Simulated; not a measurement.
The gradient vanishes at this geometry of hydrogen peroxide (point group C2h).

```xyz
4

O      0.4967     0.5357     0.0000
O     -0.4967    -0.5357     0.0000
H      1.2902    -0.0185     0.0000
H     -1.2902     0.0185     0.0000
```
Charge 0, spin multiplicity 1.

Question: Minimum or saddle, according to frozen-core MP2/def2-TZVP, restricted as run?

Answer: First-order saddle, 286i cm⁻¹. Modes (cm⁻¹): 286i, 936, 1236, 1510, 3794, 3802. The lowest imaginary mode moves mainly H4, H3. Stepping along it and relaxing lowers the energy by 0.038 eV: the bonds are kept (that point against this one: another conformation, H–O–O–H torsions 117° against 180°), and the point group is then C2 (minimum).
